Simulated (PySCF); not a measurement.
# C5H9F: NMR shifts, electronic excitations and K edges in gas and solvents, part 2 of 2

PySCF 2.14.0. Atoms count from 0. Earlier steps stand in the parts before.

**5. Ultraviolet spectrum: CAM-B3LYP/def2-SVPD**

The job: settings as JSON, then the geometry in Å.

```
{"job": {"kind": "uv", "xc": "CAM-B3LYP", "basis": "def2-SVPD", "dynamic": true, "nstates": 6, "ntriplets": 0}, "charge": 0, "multiplicity": 1}
C      2.170797     0.190554     0.016505
C      0.751525     0.593818    -0.201145
C     -0.347650    -0.156327    -0.045782
C     -0.383831    -1.588782     0.391016
C     -1.705965     0.424686    -0.314022
F     -1.659940     1.727008    -0.729523
H      2.282677    -0.854928     0.335183
H      2.644960     0.827113     0.782616
H      2.761433     0.325999    -0.905188
H      0.590174     1.627066    -0.526058
H      0.618086    -1.999272     0.566886
H     -0.962482    -1.705128     1.323645
H     -0.877377    -2.221268    -0.366843
H     -2.223155    -0.171495    -1.090194
H     -2.325333     0.370697     0.602043
```

Method: TDDFT CAM-B3LYP/def2-SVPD, vertical, gas phase, core orbitals frozen in the response.

What it wrote:

```text
coarse grid: 12096 points
cycle   1  E = -295.3256975742  dE =  5.979e-01  |g| = 4.840e-01  |ddm| = 7.838e+00
cycle   2  E = -295.3209055242  dE =  4.792e-03  |g| = 5.667e-01  |ddm| = 1.573e+00
cycle   3  E = -295.3749793228  dE = -5.407e-02  |g| = 5.774e-02  |ddm| = 6.986e-01
cycle   4  E = -295.3755001417  dE = -5.208e-04  |g| = 2.805e-02  |ddm| = 1.521e-01
cycle   5  E = -295.3756896282  dE = -1.895e-04  |g| = 5.456e-03  |ddm| = 6.233e-02
cycle   6  E = -295.3756961428  dE = -6.515e-06  |g| = 2.310e-03  |ddm| = 1.352e-02
final grid: 115992 points
cycle   7  E = -295.4286858362  dE = -3.424e-05  |g| = 3.834e-03  |ddm| = 1.228e-01
cycle   8  E = -295.4286845401  dE =  1.296e-06  |g| = 4.658e-03  |ddm| = 1.826e-02
cycle   9  E = -295.4286895979  dE = -5.058e-06  |g| = 4.766e-04  |ddm| = 7.615e-03
cycle  10  E = -295.4286896459  dE = -4.799e-08  |g| = 1.716e-04  |ddm| = 1.314e-03
cycle  11  E = -295.4286896528  dE = -6.913e-09  |g| = 2.682e-05  |ddm| = 5.116e-04
cycle  12  E = -295.4286896530  dE = -1.539e-10  |g| = 1.309e-05  |ddm| = 8.710e-05
converged SCF energy = -295.4286896530

Static polarisability (au): isotropic 64.523, principal 49.936 62.007 81.627

Singlet excitations
state   eV       nm        f      main configurations
  1   6.5984    187.9   0.00080   H->L 0.93
  2   7.1358    173.7   0.53074   H->L+1 0.97
  3   7.2624    170.7   0.00846   H->L+2 0.81, H->L+3 0.12
  4   7.4503    166.4   0.00761   H->L+3 0.77, H->L+2 0.14
  5   8.3513    148.5   0.00076   H->L+4 0.57, H->L+5 0.15, H-1->L+1 0.12
  6   8.4442    146.8   0.00065   H-1->L+1 0.70, H->L+4 0.19
```

Run time: 27 s. Hardware: 1 thread, shared host.

The orbitals next to the gap, with their largest atomic shares:

```
orbital      eV                       atoms
 HOMO−3  -11.37  F5 46 %, C4 21 %, H14 10 %
 HOMO−2  -11.30   C1 20 %, C0 16 %, F5 14 %
 HOMO−1  -10.87   C2 18 %, C4 18 %, F5 16 %
   HOMO   -8.20    C1 33 %, C2 33 %, C0 8 %
   LUMO    1.27   C3 21 %, C4 12 %, C0 10 %
 LUMO+1    1.61    C1 27 %, C2 25 %, C0 7 %
 LUMO+2    1.85   C4 21 %, C0 17 %, F5 10 %
```

With each of the 6 states as a Gaussian band of 0.4 eV half-width at 1/e, the curve within the window shown has maxima at 174 nm (ε 22,000) L/(mol cm). Beyond the last state computed it falls off for lack of states. The curve at chosen wavelengths:

| nm | ε (L/mol/cm) |
| --- | --- |
| 142 | 27 |
| 145 | 48 |
| 147 | 57 |
| 150 | 63 |
| 152 | 83 |
| 155 | 258 |
| 157 | 641 |
| 160 | 2142 |
| 162 | 4136 |
| 165 | 8911 |
| 168 | 14996 |
| 170 | 18684 |
| 173 | 21803 |
| 175 | 21681 |
| 178 | 18524 |
| 180 | 15216 |
| 183 | 9992 |
| 186 | 5723 |
| 188 | 3686 |
| 191 | 1737 |
| 193 | 996 |
| 196 | 403 |
| 198 | 212 |
| 201 | 78 |
| 203 | 39 |
| 206 | 14 |

Further results of this job:

```
           property  computed
  dipole moment (D)      1.94
polarisability (Å³)      9.56
 HOMO–LUMO gap (eV)      9.47
      −ε(HOMO) (eV)      8.20
C6 with itself (au)      1773
```

**6. Excited states and response: CAM-B3LYP/def2-SVPD in chloroform**

Same as in step 5 but for these lines:

```diff
@@ -1,2 +1,2 @@
-{"job": {"kind": "uv", "xc": "CAM-B3LYP", "basis": "def2-SVPD", "dynamic": true, "nstates": 6, "ntriplets": 0}, "charge": 0, "multiplicity": 1}
+{"job": {"kind": "uv", "xc": "CAM-B3LYP", "basis": "def2-SVPD", "solvent": "chloroform", "nstates": 6, "ntriplets": 0}, "charge": 0, "multiplicity": 1}
 C      2.170797     0.190554     0.016505
```

Method: TDDFT CAM-B3LYP/def2-SVPD, vertical, IEF-PCM chloroform (non-equilibrium linear response), core orbitals frozen in the response.

What it wrote:

```text
coarse grid: 12096 points
cycle   1  E = -295.3323731294  dE =  5.916e-01  |g| = 4.735e-01  |ddm| = 7.868e+00
cycle   2  E = -295.3308086791  dE =  1.564e-03  |g| = 5.379e-01  |ddm| = 1.481e+00
cycle   3  E = -295.3788070788  dE = -4.800e-02  |g| = 5.336e-02  |ddm| = 6.353e-01
cycle   4  E = -295.3792592992  dE = -4.522e-04  |g| = 2.512e-02  |ddm| = 1.354e-01
cycle   5  E = -295.3794104208  dE = -1.511e-04  |g| = 4.133e-03  |ddm| = 5.575e-02
cycle   6  E = -295.3794143698  dE = -3.949e-06  |g| = 1.624e-03  |ddm| = 1.095e-02
final grid: 115992 points
cycle   7  E = -295.4323833112  dE = -3.496e-05  |g| = 3.547e-03  |ddm| = 1.227e-01
cycle   8  E = -295.4323830879  dE =  2.233e-07  |g| = 3.924e-03  |ddm| = 1.752e-02
cycle   9  E = -295.4323864867  dE = -3.399e-06  |g| = 4.660e-04  |ddm| = 6.355e-03
cycle  10  E = -295.4323865302  dE = -4.349e-08  |g| = 1.708e-04  |ddm| = 1.224e-03
cycle  11  E = -295.4323865372  dE = -7.028e-09  |g| = 1.976e-05  |ddm| = 4.929e-04
cycle  12  E = -295.4323865373  dE = -1.198e-10  |g| = 9.899e-06  |ddm| = 8.537e-05
converged SCF energy = -295.4323865373

Static polarisability (au): isotropic 78.968, principal 61.836 74.510 100.559

Singlet excitations
state   eV       nm        f      main configurations
  1   6.6036    187.8   0.00030   H->L 0.92
  2   6.9804    177.6   0.65938   H->L+1 0.97
  3   7.2444    171.1   0.00742   H->L+2 0.92
  4   7.5040    165.2   0.00803   H->L+3 0.89
  5   8.3553    148.4   0.00008   H->L+4 0.43, H->L+5 0.20, H-1->L+1 0.20
  6   8.4453    146.8   0.00058   H-1->L+1 0.70, H->L+4 0.17
```

Run time: 23 s. Hardware: 1 thread, shared host.

Key values: HOMO -8.12 eV, LUMO 1.43 eV; lowest singlet 6.60 eV.

**7. TDDFT and polarisability: CAM-B3LYP/def2-SVPD in dimethylsulfoxide**

Same as in step 6 but for these lines:

```diff
@@ -1,2 +1,2 @@
-{"job": {"kind": "uv", "xc": "CAM-B3LYP", "basis": "def2-SVPD", "solvent": "chloroform", "nstates": 6, "ntriplets": 0}, "charge": 0, "multiplicity": 1}
+{"job": {"kind": "uv", "xc": "CAM-B3LYP", "basis": "def2-SVPD", "solvent": "dimethylsulfoxide", "nstates": 6, "ntriplets": 0}, "charge": 0, "multiplicity": 1}
 C      2.170797     0.190554     0.016505
```

Level: TDDFT CAM-B3LYP/def2-SVPD, vertical, IEF-PCM dimethylsulfoxide (non-equilibrium linear response), core orbitals frozen in the response.

What it wrote:

```text
coarse grid: 12096 points
cycle   1  E = -295.3347781094  dE =  5.893e-01  |g| = 4.704e-01  |ddm| = 7.878e+00
cycle   2  E = -295.3340735503  dE =  7.046e-04  |g| = 5.294e-01  |ddm| = 1.462e+00
cycle   3  E = -295.3803600270  dE = -4.629e-02  |g| = 5.246e-02  |ddm| = 6.206e-01
cycle   4  E = -295.3807997492  dE = -4.397e-04  |g| = 2.430e-02  |ddm| = 1.316e-01
cycle   5  E = -295.3809406711  dE = -1.409e-04  |g| = 3.790e-03  |ddm| = 5.380e-02
cycle   6  E = -295.3809441129  dE = -3.442e-06  |g| = 1.358e-03  |ddm| = 1.042e-02
final grid: 115992 points
cycle   7  E = -295.4339039257  dE = -3.519e-05  |g| = 3.457e-03  |ddm| = 1.228e-01
cycle   8  E = -295.4339039876  dE = -6.196e-08  |g| = 3.695e-03  |ddm| = 1.732e-02
cycle   9  E = -295.4339069198  dE = -2.932e-06  |g| = 4.607e-04  |ddm| = 5.982e-03
cycle  10  E = -295.4339069608  dE = -4.095e-08  |g| = 1.717e-04  |ddm| = 1.179e-03
cycle  11  E = -295.4339069678  dE = -7.052e-09  |g| = 1.914e-05  |ddm| = 4.820e-04
cycle  12  E = -295.4339069680  dE = -1.234e-10  |g| = 9.451e-06  |ddm| = 8.776e-05
converged SCF energy = -295.4339069680

Static polarisability (au): isotropic 86.048, principal 69.123 80.112 108.907

Singlet excitations
state   eV       nm        f      main configurations
  1   6.6047    187.7   0.00070   H->L 0.93
  2   6.9784    177.7   0.66288   H->L+1 0.97
  3   7.2502    171.0   0.00729   H->L+2 0.94
  4   7.5418    164.4   0.00732   H->L+3 0.90
  5   8.3620    148.3   0.00047   H->L+4 0.36, H-1->L+1 0.27, H->L+5 0.20
  6   8.4437    146.8   0.00174   H-1->L+1 0.64, H->L+4 0.19
```

Run time: 23 s. Hardware: 1 thread, shared host.

This run: HOMO -8.12 eV, LUMO 1.46 eV; lowest singlet 6.60 eV.

**8. K-edge absorption: BHandHLYP/aug-pcX-1+pcseg-1**

Same as in step 7 but for these lines:

```diff
@@ -1,2 +1,2 @@
-{"job": {"kind": "uv", "xc": "CAM-B3LYP", "basis": "def2-SVPD", "solvent": "dimethylsulfoxide", "nstates": 6, "ntriplets": 0}, "charge": 0, "multiplicity": 1}
+{"job": {"kind": "xas", "xc": "BHandHLYP", "basis": {"default": "aug-pcX-1", "H": "pcseg-1"}}, "charge": 0, "multiplicity": 1}
 C      2.170797     0.190554     0.016505
```

With the program's defaults for keys left out, this is: core-valence-separated TDA BHandHLYP/aug-pcX-1 H:pcseg-1, K edges, non-relativistic, gas phase.

What it wrote:

```text
coarse grid: 12096 points
cycle   1  E = -295.4803629688  dE =  6.231e-01  |g| = 4.989e-01  |ddm| = 4.767e+00
cycle   2  E = -295.4897303731  dE = -9.367e-03  |g| = 5.180e-01  |ddm| = 9.141e-01
cycle   3  E = -295.5313821110  dE = -4.165e-02  |g| = 5.923e-02  |ddm| = 4.258e-01
cycle   4  E = -295.5318579848  dE = -4.759e-04  |g| = 3.162e-02  |ddm| = 9.820e-02
cycle   5  E = -295.5320889561  dE = -2.310e-04  |g| = 6.148e-03  |ddm| = 4.175e-02
cycle   6  E = -295.5320973883  dE = -8.432e-06  |g| = 2.189e-03  |ddm| = 8.502e-03
final grid: 115992 points
cycle   7  E = -295.5685993769  dE = -8.357e-05  |g| = 3.485e-03  |ddm| = 6.816e-02
cycle   8  E = -295.5685990450  dE =  3.319e-07  |g| = 3.376e-03  |ddm| = 8.606e-03
cycle   9  E = -295.5686016836  dE = -2.639e-06  |g| = 5.985e-04  |ddm| = 4.130e-03
cycle  10  E = -295.5686017585  dE = -7.488e-08  |g| = 2.312e-04  |ddm| = 8.354e-04
cycle  11  E = -295.5686017691  dE = -1.057e-08  |g| = 2.391e-05  |ddm| = 2.065e-04
cycle  12  E = -295.5686017692  dE = -1.429e-10  |g| = 1.629e-05  |ddm| = 5.841e-05
converged SCF energy = -295.5686017692

C K edge
   eV          f      from atoms
  282.924   0.06102   C1
  283.216   0.06255   C2
  285.491   0.00649   C0
  285.555   0.00752   C3
  285.853   0.01389   C3
  285.908   0.00660   C0
  286.053   0.01075   C1
  286.156   0.02731   C0
  286.298   0.02686   C3
  286.400   0.02618   C0
  286.575   0.00081   C2
  286.656   0.00261   C1
  286.866   0.00062   C1
  286.894   0.00210   C2
  286.900   0.01679   C3
  286.974   0.05468   C4
  286.978   0.00059   C0
  287.146   0.00192   C1
  287.189   0.00125   C2
  287.200   0.00035   C3
  287.410   0.00552   C3
  287.432   0.00326   C1
  287.487   0.00010   C2
  287.535   0.00816   C0

F K edge
   eV          f      from atoms
  685.517   0.02441   F5
  686.590   0.00913   F5
  686.910   0.00070   F5
  687.332   0.00288   F5
  687.651   0.00749   F5
  687.918   0.00045   F5
  687.947   0.00245   F5
  688.187   0.00066   F5
```

Wall time 18 s (1 thread, shared host).

**9. Run by run: NMR shifts**

Shifts (ppm) of some atoms, chosen among heavy atoms and hydrogens apart, means over like atoms, with basis size and wall time:

```
                               run     C2     C1    C4    C3    H9   H13      F5  functions  time
       PBE0/pcSseg-1 in chloroform  139.3  123.2  87.5  12.5  5.76  4.84  -253.5        147  13 s
PBE0/pcSseg-1 in dimethylsulfoxide  140.7  122.7  88.0  12.6  5.69  4.91  -254.4        147  11 s
```

The continuum's effect on the ground state:

```
          solvent      ε  polarisation energy (Eh)  μ (D)
       chloroform   4.71                   -0.0040   2.24
dimethylsulfoxide  46.83                   -0.0059   2.41
```

**10. Comparing the runs: electronic excitations**

Excitations and ground-state properties, with basis size and wall time:

```
                                     run  lowest singlet (eV)  brightest (eV)      f  gap (eV)  α (Å³)  μ (D)  functions  time
                     CAM-B3LYP/def2-SVPD                 6.60            7.14  0.531      9.47    9.56   1.94        195  27 s
       CAM-B3LYP/def2-SVPD in chloroform                 6.60            6.98  0.659      9.55   11.70   2.36        195  23 s
CAM-B3LYP/def2-SVPD in dimethylsulfoxide                 6.60            6.98  0.663      9.58   12.75   2.55        195  23 s
```

The continuum's effect on the ground state:

```
          solvent      ε  polarisation energy (Eh)  μ (D)
       chloroform   4.71                   -0.0041   2.36
dimethylsulfoxide  46.83                   -0.0061   2.55
```

**11. Outcome**

This closing draws on all 2 parts.

| quantity | value |
| --- | --- |
| point group | Cs |
| rotational constants (main isotopes) | 4.98, 2.46, 1.70 GHz |
| 13C shifts against TMS (PBE0/pcSseg-1, chloroform) | 139.3, 123.2, 87.5, 15.2, 12.5 ppm |
| 1H shifts against TMS (PBE0/pcSseg-1, chloroform, means over atoms taken as alike) | 5.76, 4.84, 1.87, 1.62 ppm |
| 19F shifts against CFCl3 (PBE0/pcSseg-1, chloroform) | -253.5 ppm |
| lowest singlet (CAM-B3LYP/def2-SVPD) | 6.60 eV (188 nm), f = 0.001 |
| brightest single state of those computed | state 2, 7.14 eV, f = 0.531 |
| C K edge | first line 282.92 eV, strongest 283.22 eV (f = 0.063) |
| F K edge | first line 685.52 eV, strongest 685.52 eV (f = 0.024) |
| range of the shift of C2 | 139.3 to 140.7 ppm |
| range of the lowest singlet | 6.60 to 6.60 eV |

**Reading.** The optimisation took 6 steps and gained 0.049 eV; among the close pairs (by a distance rule), C3–H11 changed most, from 1.090 to 1.104 Å. No frequency check was run at this level, so the end point may be a saddle. The most deshielded hydrogen is H9 (hydrogen on an alkene CH), at 5.76 ppm: attached to an sp2 carbon and in the plane of the double bond. The first singlet state (HOMO→LUMO 0.93) lies at 6.60 eV and is dark; of the 6 states computed, the strongest absorption comes from state 2 at 7.14 eV. At the C edge the strongest single line lifts a 1s electron of C2 into several orbitals, led by LUMO+2 (weight 0.37), 0.3 eV above the first line. At the F edge the strongest single line lifts a 1s electron of F5 into several orbitals, led by LUMO+3 (weight 0.16), and it is the first line. Absolute edge energies from this method are off by several eV; spacings are better. Across the 2 runs the shift of C2 moves most, between 139.3 (PBE0/pcSseg-1 in chloroform) and 140.7 ppm (PBE0/pcSseg-1 in dimethylsulfoxide). The continuum holds electrostatics alone: no hydrogen bonds to the solvent, and the gas-phase geometry is kept.
